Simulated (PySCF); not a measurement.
Lewis adducts of Ga(H)3. All species are isolated molecules in the gas phase. One relaxed conformer stands for each flexible species; it need not be the lowest. Strings in code marks are SMILES.

The four lowest singlet excitations (Tamm–Dancoff). The numbers are results of ωB97X-D3(BJ)/def2-TZVP // PBE0-D3(BJ)/def2-SVP (PySCF), not measurements. Excitations are Tamm–Dancoff values on a coarser integration grid. The basis has no diffuse functions, so Rydberg states are missing or too high.

| state | energy (eV) | wavelength (nm) | oscillator strength |
|---|---|---|---|
| S1 | 6.19 | 200 | 0.000 |
| S2 | 6.28 | 197 | 0.014 |
| S3 | 6.28 | 197 | 0.015 |
| S4 | 6.82 | 182 | 0.261 |

Q: Say which member gives these states.
(A) `C#N`
(B) `c1ccncc1`
(C) [Ga(H)3(CO)]
(D) [Ga(H)3(CH3CN)]

A: C, [Ga(H)3(CO)]
